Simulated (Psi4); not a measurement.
**P4 (SMILES P12P3P1P23): wB97X-V/def2-SVPD**

Aim: the vertical ionisation energy of P4 at wB97X-V/def2-SVPD, from 2 runs. 

Program for the calculation: Psi4 1.11.

1 further run of the same task is left out (it didn't finish).

### Step 1. Starting point

The species is P4 (4 atoms), meant as a singlet with charge 0. As SMILES, `P12P3P1P23`. Geometry: relaxed at PBE0-D4/def2-TZVP.

Bond lengths: P1–P2 2.184 Å, P1–P3 2.184 Å, P2–P3 2.184 Å, P1–P4 2.184 Å, P2–P4 2.184 Å, P3–P4 2.184 Å. Some angles: P1–P2–P3 60.0°, P1–P2–P4 60.0°, P3–P2–P4 60.0°, P2–P1–P3 60.0°, P2–P1–P4 60.0°, P3–P1–P4 60.0°, P1–P3–P2 60.0°, P1–P3–P4 60.0°, P2–P3–P4 60.0°, P1–P4–P2 60.0°.

### Step 2. A single-point energy at wB97X-V/def2-SVPD

Input file p4.in:

```
memory 1600 MB

molecule mol {
  0 1
  P     -0.724800    -0.100000     1.119400
  P      1.294900     0.109800     0.315700
  P     -0.185000    -1.091700    -0.749800
  P     -0.385100     1.081900    -0.685200
  symmetry c1
  no_reorient
  no_com
}

set {
  basis def2-SVPD
  puream true
  e_convergence 1e-09
  d_convergence 1e-08
  scf_type pk
  dft_radial_points 99
  dft_spherical_points 590
}

result, w = energy("wb97x-v", return_wfn=True)
```

On the command line:

```
$ psi4 -n 1 p4.in p4.out
```

p4.out:

```text
Psi4 1.11 release

   => Loading Basis Set <=

    Name: DEF2-SVPD
    Role: ORBITAL
    Keyword: BASIS

         ---------------------------------------------------------
                                   SCF
                              RKS Reference
                        1 Threads,   1525 MiB Core
         ---------------------------------------------------------

  ==> Geometry <==

    Molecular point group: c1
    Full point group: C1

    Geometry (in Angstrom), charge = 0, multiplicity = 1:

       Center              X                  Y                   Z               Mass
    ------------   -----------------  -----------------  -----------------  -----------------
         P           -0.724800000000    -0.100000000000     1.119400000000    30.973761998420
         P            1.294900000000     0.109800000000     0.315700000000    30.973761998420
         P           -0.185000000000    -1.091700000000    -0.749800000000    30.973761998420
         P           -0.385100000000     1.081900000000    -0.685200000000    30.973761998420

  Running in c1 symmetry.

  Rotational constants: A =      0.11413  B =      0.11412  C =      0.11412 [cm^-1]
  Rotational constants: A =   3421.49232  B =   3421.34429  C =   3421.28712 [MHz]
  Nuclear repulsion =  327.132424195368571

  Charge       = 0
  Multiplicity = 1
  Electrons    = 60
  Nalpha       = 30
  Nbeta        = 30

  ==> Algorithm <==

  SCF Algorithm Type is PK.
  DIIS enabled.
  MOM disabled.
  Fractional occupation disabled.
  Guess Type is SAD.
  Energy threshold   = 1.00e-09
  Density threshold  = 1.00e-08
  Integral threshold = 1.00e-12

  ==> Primary Basis <==

  Basis Set: DEF2-SVPD
    Blend: DEF2-SVPD
    Number of shells: 40
    Number of basis functions: 96
    Number of Cartesian functions: 104
    Spherical Harmonics?: true
    Max angular momentum: 2

  ==> DFT Potential <==

   => LibXC <=

    Version 7.1.2

   => Composite Functional: WB97X-V <=

    wB97X-V Hyb-GGA Exchange-Correlation Functional

    Deriv               =              1
    GGA                 =           TRUE
    Meta                =          FALSE

    Exchange Hybrid     =           TRUE
    MP2 Hybrid          =          FALSE

   => Exchange-Correlation Functionals <=

    1.0000   wB97X-V range-separated functional

   => Exact (HF) Exchange <=

    0.8330            HF,LR [omega = 0.3000]
    0.1670               HF

   => LibXC Density Thresholds  <==

    XC_HYB_GGA_XC_WB97X_V:  1.00E-14

   => VV10 Non-Local Parameters <=

    VV10 B              =     6.0000E+00
    VV10 C              =     1.0000E-02

   => Molecular Quadrature <=

    Radial Scheme          =       TREUTLER
    Pruning Scheme         =           NONE
    Nuclear Scheme         =       TREUTLER

    Blocking Scheme        =         OCTREE
    BS radius alpha        =              1
    Pruning alpha          =              1
    Radial Points          =             99
    Spherical Points       =            590
    Total Points           =         220233
    Total Blocks           =           1739
    Max Points             =            256
    Max Functions          =             93
    Weights Tolerance      =       1.00E-15

  ==> Integral Setup <==

  Using in-core PK algorithm.
   Calculation information:
      Number of atoms:                   4
      Number of AO shells:              40
      Number of primitives:             80
      Number of atomic orbitals:       104
      Number of basis functions:        96

      Integral cutoff                 1.00e-12
      Number of threads:                 1

  Performing in-core PK
  Using 32524488 doubles for integral storage.
  We computed 312145 shell quartets total.
  Whereas there are 336610 unique shell quartets.

  Computing range-separated integrals for PK
  We computed 312145 wK shell quartets total.
  Whereas there are 336610 wK unique shell quartets.

  ==> DiskJK: Disk-Based J/K Matrices <==

    J tasked:                  Yes
    K tasked:                  Yes
    wK tasked:                 Yes
    Omega:               3.000E-01
    Memory [MiB]:              648
    Schwarz Cutoff:          1E-12

  Cached 50.0% of DFT collocation blocks in 0.249 [GiB].

  Minimum eigenvalue in the overlap matrix is 1.4830269317E-03.
  Reciprocal condition number of the overlap matrix is 2.0257599664E-04.
    Using symmetric orthogonalization.

  ==> Pre-Iterations <==

  SCF Guess: Superposition of Atomic Densities via on-the-fly atomic UHF (no occupation information).

   -------------------------
    Irrep   Nso     Nmo
   -------------------------
     A         96      96
   -------------------------
    Total      96      96
   -------------------------

  ==> Iterations <==

                        Total Energy        Delta E     RMS |[F,P]|

   @RKS iter SAD: -1364.83339463232892   -1.36483e+03   0.00000e+00
   @RKS iter   1: -1364.80374439978277    2.96502e-02   1.60070e-03 DIIS/ADIIS
   @RKS iter   2: -1364.81607717388556   -1.23328e-02   4.20734e-04 DIIS/ADIIS
   @RKS iter   3: -1364.81700323427413   -9.26060e-04   1.35040e-04 DIIS/ADIIS
   @RKS iter   4: -1364.81716822959629   -1.64995e-04   4.85092e-05 DIIS
   @RKS iter   5: -1364.81720101288965   -3.27833e-05   8.96193e-06 DIIS
   @RKS iter   6: -1364.81720346240081   -2.44951e-06   8.77958e-07 DIIS
   @RKS iter   7: -1364.81720347963187   -1.72311e-08   1.30507e-07 DIIS
   @RKS iter   8: -1364.81720347977648   -1.44610e-10   1.05564e-07 DIIS
   @RKS iter   9: -1364.81720347985265   -7.61702e-11   7.87459e-09 DIIS
  Energy and wave function converged.

  ==> Post-Iterations <==

   Electrons on quadrature grid:
      Ntotal   =   60.0000004919 ; deviation = 4.919e-07

    Orbital Energies [Eh]
    ---------------------

    Doubly Occupied:

       1A    -77.095925     2A    -77.095892     3A    -77.095889
       4A    -77.095887     5A     -6.689331     6A     -6.689204
       7A     -6.689202     8A     -6.689201     9A     -4.846785
      10A     -4.846294    11A     -4.846291    12A     -4.846290
      13A     -4.845172    14A     -4.845171    15A     -4.845127
      16A     -4.845127    17A     -4.845126    18A     -4.845014
      19A     -4.845013    20A     -4.845012    21A     -0.961966
      22A     -0.666386    23A     -0.666376    24A     -0.666372
      25A     -0.452412    26A     -0.389678    27A     -0.389668
      28A     -0.389663    29A     -0.360138    30A     -0.360135

    Virtual:

      31A      0.050478    32A      0.050482    33A      0.050490
      34A      0.054665    35A      0.054675    36A      0.054679
      37A      0.130826    38A      0.159322    39A      0.180042
      40A      0.180045    41A      0.180045    42A      0.210665
      43A      0.210669    44A      0.210670    45A      0.230326
      46A      0.230327    47A      0.269122    48A      0.269129
      49A      0.269132    50A      0.338076    51A      0.338078
      52A      0.338082    53A      0.346800    54A      0.346801
      55A      0.362388    56A      0.362394    57A      0.362396
      58A      0.376787    59A      0.376788    60A      0.376793
      61A      0.597468    62A      0.680314    63A      0.685551
      64A      0.685553    65A      0.691718    66A      0.691738
      67A      0.691748    68A      0.707857    69A      0.707861
      70A      0.707864    71A      0.800499    72A      0.800512
      73A      0.800516    74A      0.876296    75A      0.876297
      76A      0.891141    77A      0.891150    78A      0.891154
      79A      0.899220    80A      0.899224    81A      0.899232
      82A      0.949281    83A      0.949288    84A      0.949291
      85A      0.978859    86A      0.978866    87A      0.978878
      88A      0.988567    89A      0.988568    90A      1.220510
      91A      1.220521    92A      1.220541    93A      1.355990
      94A      1.469005    95A      1.469006    96A      1.469010

    Final Occupation by Irrep:
              A
    DOCC [    30 ]
    NA   [    30 ]
    NB   [    30 ]

  @RKS Final Energy: -1364.81720347985265

   => Energetics <=

    Nuclear Repulsion Energy =            327.1324241953685714
    One-Electron Energy =               -2539.0291374181383617
    Two-Electron Energy =                 916.7897987479229869
    DFT Exchange-Correlation Energy =     -69.9527831686882422
    Empirical Dispersion Energy =           0.0000000000000000
    VV10 Nonlocal Energy =                  0.2424941636825854
    Total Energy =                      -1364.8172034798526511

Computation Completed

Properties will be evaluated at   0.000000,   0.000000,   0.000000 [a0]

Properties computed using the SCF density matrix

 Multipole Moments:

 ------------------------------------------------------------------------------------
     Multipole            Electronic (a.u.)      Nuclear  (a.u.)        Total (a.u.)
 ------------------------------------------------------------------------------------

 L = 1.  Multiply by 2.5417464519 to convert [e a0] to [Debye]
 Dipole X            :         -0.0000069           -0.0000000           -0.0000069
 Dipole Y            :         -0.0000034            0.0000000           -0.0000034
 Dipole Z            :         -0.0028353            0.0028346           -0.0000007
 Magnitude           :                                                    0.0000077

 ------------------------------------------------------------------------------------

	total time  =         46 seconds =       0.77 minutes

    Psi4 run time: 0:00:46.07
```

Run time: 48 s. Hardware: 1 thread of Intel Xeon Platinum 8259CL at 2.50GHz (Skylake/Cascade Lake), shared host; peak memory 0.72 GiB.

[end of part 1 of 2]
